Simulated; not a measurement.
# AlH5SN+: two torsions

How does the energy of AlH5NS, SMILES [NH2][AlH][SH2+], charge +1 change over two coordinates at once? A grid of runs gives the map.

Program: an electronic-structure code. Level of theory: RKS r2SCAN-D4/def2-SVP. These are calculated values, not measurements.

### 1 The starting structure

SMILES `[NH2][AlH][SH2+]`, 8 atoms, charge 1, spin multiplicity 1.

Atoms are counted from 1 here; the program's logs count them from 0.

Bond lengths: N1–Al2 1.750 Å, N1–H4 1.025 Å, N1–H5 1.027 Å, Al2–S3 2.453 Å, Al2–H6 1.569 Å, S3–H7 1.371 Å, S3–H8 1.370 Å. Angles: Al2–N1–H4 127.3°, Al2–N1–H5 123.4°, H4–N1–H5 109.3°, N1–Al2–S3 104.9°, N1–Al2–H6 141.6°, S3–Al2–H6 113.5°, Al2–S3–H7 97.7°, Al2–S3–H8 97.9°, H7–S3–H8 92.9°.

As a file:

```tsv
atom	x (Å)	y (Å)	z (Å)
N1	-1.0220	0.9070	-1.0768
Al2	-0.0498	0.6773	0.3604
S3	0.7153	-1.6498	0.2406
H4	-1.2359	0.2119	-1.7991
H5	-1.4770	1.7965	-1.3153
H6	0.4654	1.4400	1.6306
H7	2.0559	-1.4114	0.3972
H8	0.5481	-1.9715	1.5623
```

This geometry comes from a loose relaxation at PBE in a small basis, which is not shown.

### 3 Plan of the scan

- dihedral N1–Al2–S3–H7: 18 values from −180 to 160 °, periodic
- dihedral H4–N1–Al2–S3: 18 values from −180 to 160 °, periodic

Nothing else is relaxed (all other coordinates rigid). Energies count from the relaxed molecule at the same level. Points are written as (first, second).

(The set-up runs are not shown.)

### 4 Grid point (−180°, −80°)

File input.yaml:

```yaml
crystal:
  periodic: [false, false, false]
  atoms:
    - { symbol: "N", position_ang: [-1.01699, 0.904994, -1.070236] }
    - { symbol: Al, position_ang: [-0.051126, 0.679986, 0.358009] }
    - { symbol: S, position_ang: [-1.527142, -0.431544, 1.952158] }
    - { symbol: H, position_ang: [-1.23074, 0.214687, -1.787654] }
    - { symbol: H, position_ang: [-1.472593, 1.784686, -1.313615] }
    - { symbol: H, position_ang: [1.375977, 0.939547, 0.923201] }
    - { symbol: H, position_ang: [-0.657219, -0.539109, 2.991766] }
    - { symbol: H, position_ang: [-2.135048, 0.667699, 2.472714] }
total_charge: 1
basis:
  gaussian: { orbitals: def2-SVP }
hamiltonian:
  xc: r2scan
  dispersion: d4
output:
  forces: true
```

Started as:

```sh
$ dft run input.yaml --threads 1 --pin off --max-ram 2560MiB --backend cpu --events-out ev --progress --plain --runs-dir out
```

The session goes on with these runs: all other points of the grid.

What does the calculation give? Wanted: lowest point; highest computed point; largest force on an atom.

**Answer**, as computed:

| quantity | value |
| --- | --- |
| lowest point | (140°, 0°), 0.0 kJ/mol |
| highest computed point | (−40°, −100°), 41.9 kJ/mol above the lowest |
| largest force on an atom (eV/Å) | 0.01 at (140°, 0°) to 0.66 at (−40°, −100°); 0.01 at the lowest point |
| time for the whole task | 21 min on 1 thread, shared host |

The lowest computed point is at (140°, 0°), 0.0 kJ/mol from the relaxed molecule at the same level. The highest computed point, (−40°, −100°), lies 41.9 kJ/mol above the lowest.

Hardware used for the timed run behind this: one thread of Arm Neoverse V1. The machine was shared, and the program was a development build.
